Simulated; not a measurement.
Input:

Input:
```yaml
crystal:
  periodic: [false, false, false]
  atoms:
    - {symbol: C, position_ang: [1.37760322, 0.01843291, 0.01132496]}
    - {symbol: C, position_ang: [0.10270912, 0.44661529, -0.00225393]}
    - {symbol: H, position_ang: [2.05690146, 0.90275969, 0.01081884]}
    - {symbol: H, position_ang: [-0.21628020, 1.51104003, -0.01231293]}
    - {symbol: C, position_ang: [-1.08779556, -0.49380738, -0.00560757]}
    - {symbol: H, position_ang: [-0.72120087, -1.52504187, 0.00461626]}
    - {symbol: H, position_ang: [-1.74458285, -0.35197269, 0.86878207]}
    - {symbol: H, position_ang: [-1.72993823, -0.36423013, -0.89268502]}
basis:
  gaussian:
    orbitals: STO-3G
hamiltonian:
  xc: {name: PBE0}
total_charge: -1
```

Task: Predict the final energy.

Result: -115.50294 Eh (PBE0/STO-3G). The basis has 20 functions.

It need not be the lowest isomer of its formula. Whether it binds its extra electron was not tested at this geometry.
